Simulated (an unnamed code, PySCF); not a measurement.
System: C$_{7}$H$_{13}$, net charge 0, doublet state. It need not be the lowest isomer of its formula. SMILES: C=C[CH]CCCC
Coordinates optimised at B3LYP-D3(BJ)/def2-TZVP (unnamed code):
```
C
H 1 1.0944
H 1 1.0952 2 106.20
C 1 1.5264 2 109.69 3 -118.18
H 4 1.0949 1 109.17 2 -64.27
H 4 1.0949 5 106.10 1 117.53
C 4 1.5259 5 109.57 6 118.26
H 7 1.0916 4 111.49 5 -58.00
H 7 1.0926 8 107.75 4 -122.11
H 7 1.0927 8 107.75 9 -115.77
C 1 1.5367 2 109.02 3 117.52
H 11 1.0940 1 109.41 2 63.25
H 11 1.0981 12 106.45 1 -116.49
C 11 1.4895 12 109.81 13 -118.68
C 14 1.3817 11 124.66 12 -5.03
C 15 1.3792 14 125.44 11 -179.12
H 16 1.0805 15 121.44 14 -179.94
H 16 1.0829 17 117.47 15 -180.00
H 14 1.0872 15 118.29 16 -0.45
H 15 1.0879 16 117.57 17 -0.03
```
Charge 0, spin multiplicity 2.
Markedly spin-contaminated UHF reference, which strains HF, MP2 and, less, CCSD(T): C=C[CH]CCCC.

Property: enthalpy of formation at 298 K (from the atomisation energy, B3LYP-D3(BJ)/def2-TZVP harmonic zero-point and thermal terms from PySCF, and the atoms' enthalpies of formation in the G2/97 table; no spin-orbit terms, and no core term in the frozen-core levels), in kJ/mol. Cores are frozen in the correlated levels unless marked. Open shells are spin-unrestricted. Spin-orbit coupling is left out. No relativistic terms. The coupled-cluster limit lacks core correlation, which all-electron functionals hold. Basis-set limits of correlation are two-point, X^-3; Hartree-Fock from the larger set. [CCSD(T)-MP2]/basis is that difference in the basis named.

| level | program | enthalpy of formation at 298 K (kJ/mol) | minus last row |
|---|---|---|---|
| PBE0/def2-TZVP | unnamed code | 32.9 | -56.6 |
| CAM-B3LYP-D4/def2-TZVPD | unnamed code + dftd4 | 38.6 | -50.9 |
| MP2/6-31G | unnamed code | 1095.7 | 1006.2 |
| RI-MP2/cc-pVQZ | unnamed code | 103.9 | 14.4 |
| CCSD/6-31G | unnamed code | 1103.4 | 1013.9 |
| CCSD(T)/STO-3G | unnamed code | -286.9 | -376.4 |
| RI-MP2/CBS(cc-pVTZ,cc-pVQZ)+[CCSD(T)-MP2]/cc-pVTZ | unnamed code | 89.5 | 0.0 |
